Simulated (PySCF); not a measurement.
Gas-phase reaction: 4 AlH(CH₃)₂ + 2 AlH = 3 Al₂H₆ + 2 C₄H₆ (cyclic)

Method: PySCF energies plus ideal-gas RRHO corrections (1 bar). † marks an energy on the PBE0/def2-TZVP geometry and frequencies; other levels use their own. CCSD(T) freezes the core. 6-31G* has spherical d functions here. All species are closed-shell singlets. Methyl groups turn as free rotors in AlH(CH₃)₂. AlH(CH₃)₂, Al₂H₆: computed as isolated molecules; such fragments, hydroxides, amides, oligomers or adducts are transient or little studied in the gas. CCSD(T) isn't extrapolated to the basis-set limit; its ΔH°(298 K) is 85.5 kJ in def2-SVP and 151.4 kJ in def2-TZVPP. The harmonic model lacks anharmonicity and excited electronic states, which grow with temperature; levels with a mode under 35 cm⁻¹ are left out.

| level | ΔE electronic, kJ | ΔH°(298 K), kJ | ΔS°(298 K), J/K | ΔG°(800 K), kJ |
|---|---|---|---|---|
| CCSD(T)/def2-SVP† | 128 | 86 | -270 | 301 |
| HF/6-31G* | 233 | 188 | -272 | 406 |
| PBE/def2-SVP | 134 | 91 | -270 | 306 |
| PBE/def2-TZVP† | 187 | 145 | -270 | 360 |
| PBE0/def2-SVP† | 151 | 108 | -270 | 324 |
ΔH° is lowest at CCSD(T)/def2-SVP† and highest at HF/6-31G*. No reference value is set beside these.
